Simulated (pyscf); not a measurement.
HO–SiH(OH)–F (SMILES O[SiH](O)F) + H• (SMILES [H]) → HO–SiH•–F (SMILES O[SiH]F) + H₂O (SMILES O), a substitution at O (doublet surface; O–Si broken, H–O formed). Optimised with ωB97X-D3(BJ)/def2-SVP in PySCF. Energies in eV from the separated reactants.

Small-basis levels: PySCF, no dispersion term, spherical d functions. Open shells are spin-unrestricted. 

### Question
Quick HF/3-21G single points give ΔE‡ = 2.13 eV and ΔE = +1.30 eV. What does ωB97M-D3(BJ)/def2-TZVP give, and how far is the quick result from it?

### Answer
ωB97M-D3(BJ)/def2-TZVP gives ΔE‡ = 1.46 eV and ΔE = +0.76 eV. HF/3-21G lies 0.67 eV over it in the barrier and 0.54 eV over it in the reaction energy, so on this step it does not hold to within 0.13 eV. ωB97M-D3(BJ)/def2-TZVP has limits of its own. On the product side the descent ends in a bound adduct, 0.36 eV under the separated species and 1.21 eV under the saddle at ωB97X-D3(BJ)/def2-TZVP. At ωB97X-D3(BJ)/def2-TZVP the barrier from the zero used here is 1.61 eV. The same reactants also have a lower saddle, but it leads back to the same species, HO–SiH(OH)–F + H• (barrier +0.60 eV at ωB97M-D3(BJ)/def2-TZVP, against +1.46 eV here). One saddle was located; it need not be the lowest between these sides. The angle at the attacked O is 139°.
